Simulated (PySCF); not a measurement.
**One shape, several levels: BH3 (SMILES B)**

We compute a comparison of 5 runs (M06-2X/6-31G*, PBE/6-31G*, PBE0/6-31G*, SVWN5/6-31G*, CCSDTQ/6-31G*) of BH3. The job is set up through a Python script.

The calculation is run with PySCF 2.14.0.

**1. The system as given**

BH3 has 4 atoms, charge 0, and is taken as a singlet. SMILES: `B`. The coordinates come from a PBE0-D4/def2-TZVP relaxation.

Bond lengths: B1–H2 1.193 Å, B1–H3 1.193 Å, B1–H4 1.193 Å. Angles: H2–B1–H3 120.0°, H2–B1–H4 120.0°, H3–B1–H4 120.0°.

**2. A single-point energy at M06-2X/6-31G(d) (spherical functions) (run 1)**

The input, input.py:

```python
# B
from pyscf import gto, dft

mol = gto.Mole()
mol.atom = '''
B    0.013900  -0.015100  -0.005100
H    0.982200   0.381700   0.568800
H   -0.276200  -1.171800   0.043000
H   -0.664400   0.744900  -0.626900
'''
mol.max_memory = 1860
mol.basis = '6-31g*'
mol.verbose = 3
mol.build()

mf = dft.RKS(mol)
mf.xc = 'm06-2x'
mf.conv_tol = 1e-10
mf.grids.level = 5
mf.kernel()
if not mf.converged:
    mf = mf.newton().run(mf.mo_coeff, mf.mo_occ)

etot = mf.e_tot
print('E(%s) = %.9f' % ('M06-2X', etot))
```

On the command line:

```
$ OMP_NUM_THREADS=1 python input.py
```

Log:

```text
converged SCF energy = -26.5842743298956
E(M06-2X) = -26.584274330
```

Run time: 1.1 s. Hardware: 1 thread of AMD EPYC 9R45 (Zen 5), shared host; peak memory 0.18 GiB.

**3. The energy at PBE/6-31G(d) (spherical functions) (run 2)**

The input, start.xyz:

```xyz
4
BH3
B      0.013900    -0.015100    -0.005100
H      0.982200     0.381700     0.568800
H     -0.276200    -1.171800     0.043000
H     -0.664400     0.744900    -0.626900
```

The input, calc.py:

```python
from pyscf import gto, dft

mol = gto.M(
    atom='start.xyz',
    spin=0,
    basis='6-31g*',
    charge=0,
    verbose=3,
    max_memory=1860,
)

myscf = dft.RKS(mol, xc='pbe')
myscf.conv_tol = 1e-10
myscf.grids.level = 5
myscf.kernel()
if not myscf.converged:
    myscf = myscf.newton().run(myscf.mo_coeff, myscf.mo_occ)

etot = myscf.e_tot
print(f'total energy: {etot:.8f} hartree')
```

On the command line:

```
$ OMP_NUM_THREADS=1 python calc.py
```

Log:

```text
converged SCF energy = -26.5413906613387
total energy: -26.54139066 hartree
```

It took 0.74 s on 1 thread of AMD EPYC 9R45 (Zen 5), shared host; peak memory 0.18 GiB.

**4. A single-point energy at PBE0/6-31G(d) (spherical functions) (run 3)**

start.xyz is that of step 3.

The input, input.py:

```python
# B
from pyscf import gto, dft

system = gto.M(
    atom='start.xyz',
    max_memory=1860,
    spin=0,
    basis='6-31g*',
    verbose=3,
)

calc0 = dft.RKS(system, xc='pbe0')
calc0.grids.level = 5
calc0.conv_tol = 1e-10
calc0.kernel()
if not calc0.converged:
    calc0 = calc0.newton().run(calc0.mo_coeff, calc0.mo_occ)

e_final = calc0.e_tot
print(f'total energy: {e_final:.8f} hartree')
```

On the command line:

```
$ OMP_NUM_THREADS=1 python input.py
```

Log:

```text
converged SCF energy = -26.5558291375827
total energy: -26.55582914 hartree
```

Run time: 0.74 s. Hardware: 1 thread of AMD EPYC 9R45 (Zen 5), shared host; peak memory 0.18 GiB.

Run 4 isn't shown in full; the table further down has it.

**5. A single-point energy at CCSDTQ/6-31G(d) (spherical functions) (run 5)**

The input, job.py:

```python
from pyscf import gto, cc

system = gto.M(
    atom=[
    ('B', (0.013900, -0.015100, -0.005100)),
    ('H', (0.982200, 0.381700, 0.568800)),
    ('H', (-0.276200, -1.171800, 0.043000)),
    ('H', (-0.664400, 0.744900, -0.626900)),
],
    max_memory=1860,
    verbose=3,
    basis='6-31g*',
)

mf = system.RHF()
mf.conv_tol = 1e-10
mf.kernel()
if not mf.converged:
    mf = mf.newton().run(mf.mo_coeff, mf.mo_occ)

mycc = cc.CCSDTQ(mf, frozen=1)
mycc.kernel()
e_final = mycc.e_tot
print('E(%s) = %.9f' % ('CCSDTQ', e_final))
```

On the command line:

```
$ OMP_NUM_THREADS=1 python job.py
```

Log:

```text
converged SCF energy = -26.3892975198216
_make_eris_incore_RCCSDTQ

WARN: A large `blksize` is being used, which may cause large memory consumption
      for storing contraction intermediates. If memory is sufficient, consider using
      `pyscf.cc.rccsdtq_highm.RCCSDTQ` instead.

RCCSDTQ converged
E(RCCSDTQ) = -26.48402873693233   E_corr = -0.09473121711075559
E_corr(same-spin) = -0.00970015358932806
E_corr(oppo-spin) = -0.0850310635214275
E(CCSDTQ) = -26.484028737
```

Run time: 51 s. Hardware: 1 thread of AMD EPYC 9R45 (Zen 5), shared host; peak memory 0.45 GiB.

**6. The series**

```tsv
run	level	integration grid	frozen core orbitals	energy (Eh)	dipole moment (D) of the reference	HOMO energy (eV)	LUMO energy (eV)	wall time
1	M06-2X/6-31G* (spherical functions)	5	–	-26.584274	0.00	-11.16	-0.53	1.1 s
2	PBE/6-31G* (spherical functions)	5	–	-26.541391	0.00	-8.29	-2.68	0.74 s
3	PBE0/6-31G* (spherical functions)	5	–	-26.555829	0.00	-9.81	-1.56	0.74 s
4	SVWN5/6-31G* (spherical functions)	5	–	-26.260246	0.00	-8.27	-3.00	0.62 s
5	CCSDTQ/6-31G* (spherical functions)	–	1	-26.484029	0.00	-13.50	2.41	51 s
```

**7. Summary of results**

| quantity | value |
| --- | --- |
| run 5: total energy | -26.48403 Eh |
| run 5: dipole moment (Hartree–Fock density) | 0.00 D |
| run 5: HOMO energy (Hartree–Fock orbitals) | -13.50 eV |
| run 5: LUMO energy (Hartree–Fock orbitals) | 2.41 eV |
| run 5: HOMO–LUMO gap (Hartree–Fock orbitals) | 15.91 eV |
| run 5: correlation energy (1 core orbital frozen) | -94.7 mEh |
| run 5: T1 diagnostic | 0.007 |

In words: Over runs 1, 2, 3, 4 the HOMO–LUMO gap runs from 5.27 eV (SVWN5/6-31G*) to 10.63 eV (M06-2X/6-31G*). Totals of different functionals can't be ranked against each other. All runs together took 54 s, the longest 51 s.
